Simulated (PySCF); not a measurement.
PySCF input (HF/def2-TZVPD):

```python
from pyscf import gto, scf, dft

mol = gto.M(
    atom='''
    S    -0.00000000   -0.00000000   -1.55270754
    C     0.00000000    0.00000000    0.00000000
    S     0.00000000    0.00000000    1.55270754
    ''',
    basis='def2-tzvpd',
    charge=0,
    spin=0,
    verbose=4,
)

mf = scf.RHF(mol).density_fit(auxbasis='def2-universal-jkfit')
mf.conv_tol = 1e-9
mf.max_cycle = 100
mf.max_memory = 1500
mf.kernel()
if not mf.converged:
    mf = mf.newton()
    mf.kernel(mf.make_rdm1())
mf.analyze()
```

End of the output:

```
Extra cycle  E= -832.95885167327  delta_E= -2.27e-13  |g|= 4.81e-07  |ddm|= 5.2e-06
converged SCF energy = -832.95885167327
**** SCF Summaries ****
Total Energy =                        -832.958851673269692
Nuclear Repulsion Energy =             109.058984471988850
One-electron Energy =                -1366.758135310533362
Two-electron Energy =                  424.740299165274791
Two-electron Coulomb Energy =          479.933634956196784
DFT Exchange-Correlation Energy =      -55.193335790921992
HOMO-LUMO gap [eV] =                    11.238434434473824
**** MO energy ****
MO #1   energy= -91.9887409294989  occ= 2
MO #2   energy= -91.9887370863753  occ= 2
MO #3   energy= -11.3992531755598  occ= 2
MO #4   energy= -8.99473770463638  occ= 2
MO #5   energy= -8.99471574016982  occ= 2
MO #6   energy= -6.67617368679174  occ= 2
MO #7   energy= -6.67616201816319  occ= 2
MO #8   energy= -6.67416271913723  occ= 2
MO #9   energy= -6.67416271913721  occ= 2
MO #10  energy= -6.67416047151399  occ= 2
MO #11  energy= -6.67416047151397  occ= 2
MO #12  energy= -1.14322570224125  occ= 2
MO #13  energy= -1.02057353602624  occ= 2
MO #14  energy= -0.679242903826331 occ= 2
MO #15  energy= -0.58341561301857  occ= 2
MO #16  energy= -0.526076064518745 occ= 2
MO #17  energy= -0.52607606451872  occ= 2
MO #18  energy= -0.372496740396789 occ= 2
MO #19  energy= -0.372496740396776 occ= 2
MO #20  energy= 0.0405081108156436 occ= 0
MO #21  energy= 0.0405081108156574 occ= 0
MO #22  energy= 0.0529188827169475 occ= 0
MO #23  energy= 0.0611320922099267 occ= 0
MO #24  energy= 0.083762461130209  occ= 0
MO #25  energy= 0.0901248231859768 occ= 0
MO #26  energy= 0.0901248231859876 occ= 0
MO #27  energy= 0.094427779214761  occ= 0
MO #28  energy= 0.0944277792147721 occ= 0
MO #29  energy= 0.176940500412639  occ= 0
MO #30  energy= 0.178729221716778  occ= 0
MO #31  energy= 0.201091677301378  occ= 0
MO #32  energy= 0.201091677301385  occ= 0
MO #33  energy= 0.216733176281815  occ= 0
MO #34  energy= 0.259758181784549  occ= 0
MO #35  energy= 0.262222949705223  occ= 0
MO #36  energy= 0.262222949705229  occ= 0
MO #37  energy= 0.28111333857384   occ= 0
MO #38  energy= 0.281113338573869  occ= 0
MO #39  energy= 0.281714032169122  occ= 0
MO #40  energy= 0.281714032169145  occ= 0
MO #41  energy= 0.316523624471774  occ= 0
MO #42  energy= 0.406644485395157  occ= 0
MO #43  energy= 0.406644485395164  occ= 0
MO #44  energy= 0.443232448213636  occ= 0
MO #45  energy= 0.446763836681528  occ= 0
MO #46  energy= 0.44676383668157   occ= 0
MO #47  energy= 0.44878894753569   occ= 0
MO #48  energy= 0.451650120202882  occ= 0
MO #49  energy= 0.451650120202899  occ= 0
MO #50  energy= 0.508038446742486  occ= 0
MO #51  energy= 0.541011698680013  occ= 0
MO #52  energy= 0.590788693884313  occ= 0
MO #53  energy= 0.59078869388434   occ= 0
MO #54  energy= 0.64013123856004   occ= 0
MO #55  energy= 0.640131238560049  occ= 0
MO #56  energy= 0.667569393361058  occ= 0
MO #57  energy= 0.667569393361069  occ= 0
MO #58  energy= 0.690030546873895  occ= 0
MO #59  energy= 0.690030546873993  occ= 0
MO #60  energy= 0.711985293169998  occ= 0
MO #61  energy= 0.765865806269915  occ= 0
MO #62  energy= 0.836016137441449  occ= 0
MO #63  energy= 0.836016137441466  occ= 0
MO #64  energy= 0.900115247270436  occ= 0
MO #65  energy= 0.90011524727046   occ= 0
MO #66  energy= 1.05069140380401   occ= 0
MO #67  energy= 1.07196873860565   occ= 0
MO #68  energy= 1.07196873860569   occ= 0
MO #69  energy= 1.19044695048796   occ= 0
MO #70  energy= 1.29345222985649   occ= 0
MO #71  energy= 1.33193345110888   occ= 0
MO #72  energy= 1.4528175644063    occ= 0
MO #73  energy= 1.45281756440634   occ= 0
MO #74  energy= 1.47198959434744   occ= 0
MO #75  energy= 1.82736444271516   occ= 0
MO #76  energy= 1.82736444271521   occ= 0
MO #77  energy= 1.84903536172823   occ= 0
MO #78  energy= 1.84903536172823   occ= 0
MO #79  energy= 1.85175166860039   occ= 0
MO #80  energy= 1.8517516686004    occ= 0
MO #81  energy= 1.87065027380999   occ= 0
MO #82  energy= 1.88048761919542   occ= 0
MO #83  energy= 1.88048761919543   occ= 0
MO #84  energy= 1.89398093064718   occ= 0
MO #85  energy= 1.8939809306472    occ= 0
MO #86  energy= 1.90776773820937   occ= 0
MO #87  energy= 1.90776773820937   occ= 0
MO #88  energy= 1.92008705270685   occ= 0
MO #89  energy= 1.92008705270686   occ= 0
MO #90  energy= 1.95853485973947   occ= 0
MO #91  energy= 1.95853485973948   occ= 0
MO #92  energy= 1.96885561120684   occ= 0
MO #93  energy= 2.00734128013385   occ= 0
MO #94  energy= 2.14741950833644   occ= 0
MO #95  energy= 2.14741950833644   occ= 0
MO #96  energy= 2.21733780159127   occ= 0
MO #97  energy= 2.21733780159132   occ= 0
MO #98  energy= 2.24300498844458   occ= 0
MO #99  energy= 2.36614977662005   occ= 0
MO #100 energy= 2.36614977662011   occ= 0
MO #101 energy= 2.44457297692381   occ= 0
MO #102 energy= 2.44457297692383   occ= 0
MO #103 energy= 2.66616664246784   occ= 0
MO #104 energy= 2.92812621034202   occ= 0
MO #105 energy= 2.92812621034205   occ= 0
MO #106 energy= 3.00028822813838   occ= 0
MO #107 energy= 3.03129488463773   occ= 0
MO #108 energy= 3.03129488463783   occ= 0
MO #109 energy= 3.05429348061938   occ= 0
MO #110 energy= 3.23108050918085   occ= 0
MO #111 energy= 3.36033321121828   occ= 0
MO #112 energy= 3.36033321121831   occ= 0
MO #113 energy= 3.39704121117004   occ= 0
MO #114 energy= 3.39704121117006   occ= 0
MO #115 energy= 3.53957541301467   occ= 0
MO #116 energy= 3.53957541301469   occ= 0
MO #117 energy= 4.10607400561907   occ= 0
MO #118 energy= 4.1060740056191    occ= 0
MO #119 energy= 4.14142912953022   occ= 0
MO #120 energy= 4.7764672977408    occ= 0
MO #121 energy= 9.6192562136754    occ= 0
MO #122 energy= 9.61925621367544   occ= 0
MO #123 energy= 9.75956845457607   occ= 0
MO #124 energy= 9.75956845457624   occ= 0
MO #125 energy= 10.0646602831191   occ= 0
MO #126 energy= 10.3482861859396   occ= 0
MO #127 energy= 21.1024352179755   occ= 0
MO #128 energy= 21.4939052853653   occ= 0
MO #129 energy= 23.4246593448065   occ= 0
 ** Mulliken pop on meta-lowdin orthogonal AOs  **
 ** Mulliken pop  **
pop of  0 S 1s            2.00000
pop of  0 S 2s            1.99995
pop of  0 S 3s            1.73356
pop of  0 S 4s            0.00696
pop of  0 S 5s            0.00151
pop of  0 S 6s            0.00091
pop of  0 S 2px           1.99999
pop of  0 S 2py           1.99999
pop of  0 S 2pz           1.99997
pop of  0 S 3px           1.55939
pop of  0 S 3py           1.55939
pop of  0 S 3pz           1.06104
pop of  0 S 4px           0.00255
pop of  0 S 4py           0.00255
pop of  0 S 4pz           0.00782
pop of  0 S 5px           0.00028
pop of  0 S 5py           0.00028
pop of  0 S 5pz           0.00255
pop of  0 S 6px           0.00003
pop of  0 S 6py           0.00003
pop of  0 S 6pz           0.00005
pop of  0 S 7px           0.00002
pop of  0 S 7py           0.00002
pop of  0 S 7pz           0.00001
pop of  0 S 3dxy          0.00000
pop of  0 S 3dyz          0.00750
pop of  0 S 3dz^2         0.01450
pop of  0 S 3dxz          0.00750
pop of  0 S 3dx2-y2       0.00000
pop of  0 S 4dxy          0.00000
pop of  0 S 4dyz          0.00028
pop of  0 S 4dz^2         0.00037
pop of  0 S 4dxz          0.00028
pop of  0 S 4dx2-y2       0.00000
pop of  0 S 5dxy          0.00000
pop of  0 S 5dyz          0.00023
pop of  0 S 5dz^2         0.00143
pop of  0 S 5dxz          0.00023
pop of  0 S 5dx2-y2       0.00000
pop of  0 S 4f-3          0.00000
pop of  0 S 4f-2          0.00000
pop of  0 S 4f-1          0.00055
pop of  0 S 4f+0          0.00079
pop of  0 S 4f+1          0.00055
pop of  0 S 4f+2          0.00000
pop of  0 S 4f+3          0.00000
pop of  1 C 1s            1.99999
pop of  1 C 2s            1.11191
pop of  1 C 3s            0.00923
pop of  1 C 4s            0.00104
pop of  1 C 5s            0.00027
pop of  1 C 6s            0.00044
pop of  1 C 2px           0.84676
pop of  1 C 2py           0.84676
pop of  1 C 2pz           1.18846
pop of  1 C 3px           0.00005
pop of  1 C 3py           0.00005
pop of  1 C 3pz           0.00460
pop of  1 C 4px           0.00146
pop of  1 C 4py           0.00146
pop of  1 C 4pz           0.00349
pop of  1 C 3dxy          0.00000
pop of  1 C 3dyz          0.00745
pop of  1 C 3dz^2         0.01179
pop of  1 C 3dxz          0.00745
pop of  1 C 3dx2-y2       0.00000
pop of  1 C 4dxy          0.00000
pop of  1 C 4dyz          0.00000
pop of  1 C 4dz^2         0.00004
pop of  1 C 4dxz          0.00000
pop of  1 C 4dx2-y2       0.00000
pop of  1 C 5dxy          0.00000
pop of  1 C 5dyz          0.00002
pop of  1 C 5dz^2         0.00001
pop of  1 C 5dxz          0.00002
pop of  1 C 5dx2-y2       0.00000
pop of  1 C 4f-3          0.00000
pop of  1 C 4f-2          0.00000
pop of  1 C 4f-1          0.00262
pop of  1 C 4f+0          0.00590
pop of  1 C 4f+1          0.00262
pop of  1 C 4f+2          0.00000
pop of  1 C 4f+3          0.00000
pop of  2 S 1s            2.00000
pop of  2 S 2s            1.99995
pop of  2 S 3s            1.73356
pop of  2 S 4s            0.00696
pop of  2 S 5s            0.00151
pop of  2 S 6s            0.00091
pop of  2 S 2px           1.99999
pop of  2 S 2py           1.99999
pop of  2 S 2pz           1.99997
pop of  2 S 3px           1.55939
pop of  2 S 3py           1.55939
pop of  2 S 3pz           1.06104
pop of  2 S 4px           0.00255
pop of  2 S 4py           0.00255
pop of  2 S 4pz           0.00782
pop of  2 S 5px           0.00028
pop of  2 S 5py           0.00028
pop of  2 S 5pz           0.00255
pop of  2 S 6px           0.00003
pop of  2 S 6py           0.00003
pop of  2 S 6pz           0.00005
pop of  2 S 7px           0.00002
pop of  2 S 7py           0.00002
pop of  2 S 7pz           0.00001
pop of  2 S 3dxy          0.00000
pop of  2 S 3dyz          0.00750
pop of  2 S 3dz^2         0.01450
pop of  2 S 3dxz          0.00750
pop of  2 S 3dx2-y2       0.00000
pop of  2 S 4dxy          0.00000
pop of  2 S 4dyz          0.00028
pop of  2 S 4dz^2         0.00037
pop of  2 S 4dxz          0.00028
pop of  2 S 4dx2-y2       0.00000
pop of  2 S 5dxy          0.00000
pop of  2 S 5dyz          0.00023
pop of  2 S 5dz^2         0.00143
pop of  2 S 5dxz          0.00023
pop of  2 S 5dx2-y2       0.00000
pop of  2 S 4f-3          0.00000
pop of  2 S 4f-2          0.00000
pop of  2 S 4f-1          0.00055
pop of  2 S 4f+0          0.00079
pop of  2 S 4f+1          0.00055
pop of  2 S 4f+2          0.00000
pop of  2 S 4f+3          0.00000
 ** Mulliken atomic charges  **
charge of    0S =      0.02695
charge of    1C =     -0.05390
charge of    2S =      0.02695
Dipole moment(X, Y, Z, Debye): -0.00000, -0.00000, -0.00000
```
